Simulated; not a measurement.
A barrier at the coupled-cluster level

Start structure (CH₈OSi, closed shell), relaxed at PBE0-D4/def2-TZVP:

```xyz
11
angstrom
Si 0.3276 0.9903 0.1075
C 1.4030 -0.5107 0.3566
H -0.5481 1.1599 1.3045
H 1.1602 2.2062 -0.0651
O -0.5877 0.8954 -1.2632
H -2.5677 -1.5429 -0.4389
H -2.7719 -0.9919 0.0227
H 2.0237 -0.3879 1.2489
H 2.0641 -0.6652 -0.4994
H 0.8015 -1.4135 0.4915
H -1.3048 0.2603 -1.2648
```

The step: CH₆OSi ([CH3][SiH2][OH]) + H₂ → SiH₄O ([OH][SiH3]) + CH₄; bonds formed: Si1–H7, C2–H6; bonds broken: Si1–C2, H6–H7. Basis: def2-TZVPP and def2-QZVPP; cores frozen in the correlated methods. Extrapolation: Hartree–Fock as exp(−7.88 √X), correlation as X^−2.97. Energies below are by CCSD(T) at an estimated basis limit (MP2 extrapolated from triple and quadruple zeta, plus CCSD(T) − MP2 in triple zeta).

What are the electronic barrier and the energy of the step, from the start structure to the end structure? (An estimate is asked for; the value comes from the calculation.)

By the calculation: Barrier 67.07 kcal/mol; step energy -4.93 kcal/mol (downhill); reverse barrier, their difference, 72.00 kcal/mol. Barrier and step energy count from the start structure, the reverse barrier from the end structure.

The saddle point: One imaginary mode of 1433i cm⁻¹.
| pair | start (Å) | saddle (Å) | end (Å) |
| --- | --- | --- | --- |
| Si1–H7 | 3.68 | 1.73 | 1.49 |
| C2–H6 | 4.18 | 1.38 | 1.09 |
| Si1–C2 | 1.86 | 2.16 | 3.73 |
| H6–H7 | 0.75 | 1.11 | 2.93 |

Zero-point energy (harmonic, PBE0-D4): ZPE is 49.48 kcal/mol at the start and 51.97 kcal/mol at the saddle, so the barrier goes from 67.07 to 69.57 kcal/mol.

No T1 diagnostic of these runs exceeds 0.012. The start structure is not quite a true minimum (one mode of 28i cm⁻¹).

Labels in which every atom is bracketed show which atoms are joined, not bond orders.

For scale, one of the runs: CCSD(T)/def2-TZVPP, 216 basis functions, launched by `dft run in.yaml --threads 4 --pin off --events-out ev --progress --plain --max-ram 9574MiB`. Time: 50 s of wall clock on 4 CPU threads of an Intel Xeon; the host was shared. Peak host memory: 3.2 GiB.
